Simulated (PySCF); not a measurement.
Members of one family of related compounds. The calculation used TDDFT wB97X-D/def2-SVPD, vertical, gas phase, core orbitals frozen in the response (PySCF 2.14.0, density-fitted response routines). Geometries: PBE0-D3(BJ)/def2-SVP; one conformer of each isolated species. Triplets are in the Tamm–Dancoff approximation. Ions are computed without counter-ions or solvent.

Task: Rank by computed lowest singlet excitation energy, lowest first.
A. `CCC[NH3+]`
B. `CC(C)[NH3+]`
C. `C=CC[NH3+]`
D. `C1C(C1)[NH3+]`

Result: C (7.23 eV), D (8.52 eV), A (9.03 eV), B (9.48 eV).

| SMILES | S1 (eV) | T1 (eV) | f (S1) | gap (eV) | first f ≥ 0.01 (nm) | LUMO (eV) | S1 mainly |
| --- | --- | --- | --- | --- | --- | --- | --- |
| C=CC[NH3+] | 7.23 | 4.46 | 0.295 | 11.04 | 171 | -3.38 | H→L (96%) |
| [NH3+]C1CC1 | 8.52 | 8.43 | 0.000 | 12.80 | 124 | -3.04 | H-1→L (96%) |
| CCC[NH3+] | 9.03 | 8.94 | 0.002 | 13.09 | 133 | -3.06 | H→L (91%) |
| CC(C)[NH3+] | 9.48 | 9.37 | 0.005 | 13.80 | 128 | -2.99 | H→L (95%) |

H and L stand for HOMO and LUMO.

Time and hardware: 4 timed runs behind this (TDDFT wB97X-D/def2-SVPD; inputs of 12 to 14 atoms) took 36 s to 2.1 min of wall time each, on one thread (processor not recorded).
